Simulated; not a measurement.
# Nudged elastic band run: CH$_{5}$Al

The input (input.yaml):

```yaml
crystal:
  periodic: [false, false, false]
  atoms:
    - { symbol: Al, position_ang: [0.566898, 0.030742, -0.006026] }
    - { symbol: C, position_ang: [1.08659, -0.0325, 1.891468] }
    - { symbol: H, position_ang: [0.23605, -0.204706, 2.571561] }
    - { symbol: H, position_ang: [1.833041, -0.828465, 2.072074] }
    - { symbol: H, position_ang: [1.574656, 0.912896, 2.19536] }
    - { symbol: H, position_ang: [1.691615, 0.220405, -1.141424] }
    - { symbol: H, position_ang: [-0.969048, -0.098371, -0.467015] }
basis:
  gaussian: { orbitals: "6-31G*" }
hamiltonian:
  xc: pbe
  dispersion: d4
neb:
  order_check: false
  images: 5
  f_tol: 0.03
  max_iterations: 60
  final_atoms:
    - { symbol: Al, position_ang: [-0.45541807, 0.94194955, -0.72776079] }
    - { symbol: C, position_ang: [1.57933685, -0.13369051, 1.56691925] }
    - { symbol: H, position_ang: [0.55893904, -0.50967148, 1.37206609] }
    - { symbol: H, position_ang: [1.99159692, -0.70294351, 2.41502076] }
    - { symbol: H, position_ang: [1.55507707, 0.93593555, 1.8277067] }
    - { symbol: H, position_ang: [2.22206346, -0.28123929, 0.68524348] }
    - { symbol: H, position_ang: [-1.43179326, -0.2503393, -0.02319748] }
  initial_path:
    images:
      - { positions_ang: [[0.566898, 0.030742, -0.006026], [1.08659, -0.0325, 1.891468], [0.23605, -0.204706, 2.571561], [1.833041, -0.828465, 2.072074], [1.574656, 0.912896, 2.19536], [1.691615, 0.220405, -1.141424], [-0.969048, -0.098371, -0.467015]] }
      - { positions_ang: [[0.38207044, 0.02694639, -0.00741456], [1.1900316, -0.02573417, 1.81446398], [0.28712721, -0.24066284, 2.38642758], [1.939167, -0.7975627, 2.05929284], [1.59533912, 0.94256757, 2.14452438], [1.71508491, 0.14584512, -0.70118832], [-1.08901828, -0.05139838, -0.58010791]] }
      - { positions_ang: [[0.19724288, 0.02315079, -0.00880311], [1.2934732, -0.01896833, 1.73745996], [0.33820442, -0.27661968, 2.20129415], [2.045293, -0.7666604, 2.04651169], [1.61602225, 0.97223914, 2.09368877], [1.73855482, 0.07128523, -0.26095264], [-1.20898856, -0.00442576, -0.69320082]] }
      - { positions_ang: [[0.01241532, 0.01935518, -0.01019167], [1.3969148, -0.0122025, 1.66045593], [0.38928163, -0.31257652, 2.01616073], [2.151419, -0.73575809, 2.03373053], [1.63670537, 1.00191071, 2.04285315], [1.76202473, -0.00327465, 0.17928305], [-1.32895885, 0.04254687, -0.80629373]] }
      - { positions_ang: [[-0.14352914, 0.32688664, -0.24938137], [1.45772215, -0.0526985, 1.62927704], [0.4458341, -0.37827484, 1.80146251], [2.09814497, -0.7248199, 2.16082727], [1.60949594, 0.97991899, 1.97113767], [1.91537097, -0.09592953, 0.34793652], [-1.36323699, -0.05508186, -0.54526164]] }
      - { positions_ang: [[-0.29947361, 0.63441809, -0.48857108], [1.5185295, -0.09319451, 1.59809814], [0.50238657, -0.44397316, 1.5867643], [2.04487095, -0.71388171, 2.28792402], [1.5822865, 0.95792727, 1.89942218], [2.06871722, -0.18858441, 0.51659], [-1.39751512, -0.15271058, -0.28422956]] }
      - { positions_ang: [[-0.45541807, 0.94194955, -0.72776079], [1.57933685, -0.13369051, 1.56691925], [0.55893904, -0.50967148, 1.37206609], [1.99159692, -0.70294351, 2.41502076], [1.55507707, 0.93593555, 1.8277067], [2.22206346, -0.28123929, 0.68524348], [-1.43179326, -0.2503393, -0.02319748]] }
```

Command:

```bash
$ dft run input.yaml --threads 1 --pin off --max-ram 2048MiB --backend cpu --events-out ev --progress --plain --runs-dir out
```

Output, in part (warnings, iteration lines, the closing report on the highest movable image, with atoms numbered from 0):

```
NEB end point (image 0): max|allowed force component| = 1.655e-2 eV/Å (the criterion of neb.relax_end_points is 1.000e-2)
NEB end point (image 6): max|allowed force component| = 8.703e-3 eV/Å (the criterion of neb.relax_end_points is 1.000e-2)
NEB iter   1: max|band force component| = 7.259e0 eV/Å  barrier→ = 5.0728 eV  barrier← = 4.1741 eV  Δτ_max = 0.2000 Å  (334 SCF iters)
NEB iter   2: max|band force component| = 3.431e0 eV/Å  barrier→ = 3.8861 eV  barrier← = 2.9874 eV  Δτ_max = 0.1922 Å  (126 SCF iters)
NEB iter   3: max|band force component| = 1.275e0 eV/Å  barrier→ = 3.2855 eV  barrier← = 2.3868 eV  Δτ_max = 0.2000 Å  (122 SCF iters)
NEB iter   4: max|band force component| = 1.010e0 eV/Å  barrier→ = 3.0780 eV  barrier← = 2.1793 eV  Δτ_max = 0.2000 Å  (120 SCF iters)
NEB iter   5: max|band force component| = 6.442e-1 eV/Å  barrier→ = 2.8114 eV  barrier← = 1.9127 eV  Δτ_max = 0.2000 Å  (118 SCF iters)
NEB iter   6: max|band force component| = 6.612e-1 eV/Å  barrier→ = 2.4207 eV  barrier← = 1.5220 eV  Δτ_max = 0.0918 Å  (121 SCF iters)
NEB iter   7: max|band force component| = 5.117e-1 eV/Å  barrier→ = 2.2785 eV  barrier← = 1.3798 eV  Δτ_max = 0.0994 Å  (116 SCF iters)
NEB iter   8: max|band force component| = 2.060e0 eV/Å  barrier→ = 2.3148 eV  barrier← = 1.4161 eV  CI = image 3  Δτ_max = 0.2000 Å  (114 SCF iters)
NEB iter   9: max|band force component| = 1.156e0 eV/Å  barrier→ = 2.7981 eV  barrier← = 1.8994 eV  CI = image 3  Δτ_max = 0.1972 Å  (119 SCF iters)
NEB iter  10: max|band force component| = 6.841e-1 eV/Å  barrier→ = 2.8352 eV  barrier← = 1.9365 eV  CI = image 3  Δτ_max = 0.1391 Å  (119 SCF iters)
NEB iter  11: max|band force component| = 2.718e-1 eV/Å  barrier→ = 2.8160 eV  barrier← = 1.9173 eV  CI = image 3  Δτ_max = 0.0516 Å  (113 SCF iters)
NEB iter  12: max|band force component| = 1.568e-1 eV/Å  barrier→ = 2.7979 eV  barrier← = 1.8992 eV  CI = image 3  Δτ_max = 0.0763 Å  (107 SCF iters)
NEB iter  13: max|band force component| = 1.173e-1 eV/Å  barrier→ = 2.7933 eV  barrier← = 1.8946 eV  CI = image 3  Δτ_max = 0.0436 Å  (108 SCF iters)
NEB iter  14: max|band force component| = 9.932e-2 eV/Å  barrier→ = 2.7922 eV  barrier← = 1.8935 eV  CI = image 3  Δτ_max = 0.0257 Å  (106 SCF iters)
NEB iter  15: max|band force component| = 5.133e-2 eV/Å  barrier→ = 2.7915 eV  barrier← = 1.8928 eV  CI = image 3  Δτ_max = 0.0232 Å  (102 SCF iters)
NEB iter  16: max|band force component| = 5.054e-2 eV/Å  barrier→ = 2.7908 eV  barrier← = 1.8921 eV  CI = image 3  Δτ_max = 0.0169 Å  (100 SCF iters)
NEB iter  17: max|band force component| = 3.032e-2 eV/Å  barrier→ = 2.7905 eV  barrier← = 1.8918 eV  CI = image 3  Δτ_max = 0.0120 Å  (93 SCF iters)
NEB iter  18: max|band force component| = 2.150e-2 eV/Å  barrier→ = 2.7903 eV  barrier← = 1.8917 eV  CI = image 3  Δτ_max = 0.0000 Å  (208 SCF iters)
Total energy: -7706.14625511 eV, -283.1956514617 hartree
Atom 0 at     0.430549    -0.031876    -0.544301 Å, force    -0.019991     0.005439     0.004239 eV/Å
Atom 1 at     1.157705    -0.030981     1.640691 Å, force    -0.001567     0.019556    -0.004838 eV/Å
Atom 2 at     0.394309    -0.656552     2.133725 Å, force     0.000722    -0.006606     0.001885 eV/Å
Atom 3 at     2.160146    -0.347017     1.965084 Å, force     0.000794    -0.005120     0.002532 eV/Å
Atom 4 at     1.010317     1.033743     1.894609 Å, force    -0.001425    -0.004034     0.001665 eV/Å
Atom 5 at     1.852802    -0.451544     0.033832 Å, force     0.011058    -0.006285    -0.000183 eV/Å
Atom 6 at    -0.986026     0.484228    -0.007642 Å, force     0.010408    -0.002951    -0.005301 eV/Å
Dipole moment:    -0.015960     0.023608     0.166808 e Å
```

The run converged. Neighbouring images differ by up to 2.1 eV, so the band resolves the path poorly. A vibrational analysis at the climbing image gives one clearly imaginary mode, 1099i cm⁻¹: a first-order saddle point. The orbitals stay closed-shell, which can raise the energy where a bond breaks towards radicals; this wasn't checked here.

Final band (atoms are numbered from 1 in the order of the input):

```json
{"image": "0", "path coordinate (Å)": "0.00", "energy (kcal/mol)": "0.0", "Al1–C2 (Å)": "1.97", "Al1–H6 (Å)": "1.61", "C2–H6 (Å)": "3.10"}
{"image": "1", "path coordinate (Å)": "0.87", "energy (kcal/mol)": "0.0", "Al1–C2 (Å)": "1.97", "Al1–H6 (Å)": "1.61", "C2–H6 (Å)": "3.12"}
{"image": "2", "path coordinate (Å)": "1.73", "energy (kcal/mol)": "17.0", "Al1–C2 (Å)": "1.94", "Al1–H6 (Å)": "1.56", "C2–H6 (Å)": "2.54"}
{"image": "3", "path coordinate (Å)": "2.60", "energy (kcal/mol)": "64.3", "Al1–C2 (Å)": "2.30", "Al1–H6 (Å)": "1.59", "C2–H6 (Å)": "1.80"}
{"image": "4", "path coordinate (Å)": "3.52", "energy (kcal/mol)": "22.5", "Al1–C2 (Å)": "2.93", "Al1–H6 (Å)": "2.18", "C2–H6 (Å)": "1.13"}
{"image": "5", "path coordinate (Å)": "4.43", "energy (kcal/mol)": "21.0", "Al1–C2 (Å)": "3.35", "Al1–H6 (Å)": "2.86", "C2–H6 (Å)": "1.10"}
{"image": "6", "path coordinate (Å)": "5.35", "energy (kcal/mol)": "20.7", "Al1–C2 (Å)": "3.25", "Al1–H6 (Å)": "3.27", "C2–H6 (Å)": "1.10"}
```

The run took 100 s on 1 thread of Arm Neoverse V1, with other jobs on the host, peak memory 0.088 GiB.
